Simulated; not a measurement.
## What a trial cell of YZn5 relaxes into

All numbers below come from DFT PBE, scalar-relativistic, plane waves, PAW. Cutoff 420 eV, Γ-centred k mesh, Gaussian smearing, no spin polarisation in the final step.

YZn5 was placed on the sites of a reported Be5Au cell (F-43m, No. 216), with Y in place of Au, Zn in place of Be, at a guessed volume.

```
CELL_PARAMETERS angstrom
0.00000 3.68881 3.68881
3.68881 0.00000 3.68881
3.68881 3.68881 0.00000
ATOMIC_POSITIONS crystal
Y 0.00000 0.00000 0.00000
Zn 0.37500 0.87500 0.37500
Zn 0.37500 0.37500 0.87500
Zn 0.37500 0.37500 0.37500
Zn 0.87500 0.37500 0.37500
Zn 0.75000 0.75000 0.75000
```

Cell and atoms relax at zero pressure; the relaxation can't lower the symmetry of the start. After a coarse first stage the cell is made exact in the group found at 0.06 Å.

Formation energies are uncorrected and refer to the elements' standard structures at the same level.

**Question.** What does it relax into?

**Answer.** It keeps F-43m (No. 216). Conventional cell: a = 7.511 Å. Around Y lie 16 Zn at 3.11–3.25 Å; Zn on Wyckoff site e (4 atoms of the primitive cell) has 6 Zn at 2.65–2.66 Å, 3 Y at 3.11 Å and 3 Zn at 3.11 Å; around Zn on Wyckoff site c (1 atom of the primitive cell) lie 12 Zn at 3.11 Å and 4 Y at 3.25 Å.

```cif
data_structure
_symmetry_space_group_name_H-M 'F-43m'
_symmetry_Int_Tables_number 216
_cell_length_a 7.5108
_cell_length_b 7.5108
_cell_length_c 7.5108
_cell_angle_alpha 90.000
_cell_angle_beta 90.000
_cell_angle_gamma 90.000
_cell_volume 423.71
loop_
_atom_site_label
_atom_site_type_symbol
_atom_site_symmetry_multiplicity
_atom_site_Wyckoff_symbol
_atom_site_fract_x
_atom_site_fract_y
_atom_site_fract_z
_atom_site_occupancy
Y1 Y 4 a 0.00000 0.00000 0.00000 1
Zn1 Zn 16 e 0.62531 0.12531 0.12531 1
Zn2 Zn 4 c 0.25000 0.25000 0.25000 1
```

**Question.** What are its volume, energy, density and gap?

**Answer.** The volume per atom is 17.65 Å³. The density is 6.52 g/cm³ and the energy over the elements is -0.15 eV/atom. The gap on the 10×10×10 mesh is 0 eV (a metal).

The final run used a 10×10×10 mesh on its 6-atom cell and 0.10 eV smearing. The k mesh leaves about 4 meV/atom of noise in metals. A structure relaxed within its symmetry needn't be a true minimum.

Cost: 3 runs of about 2.3 core-minutes in all, on Arm Neoverse V1 (shared hosts).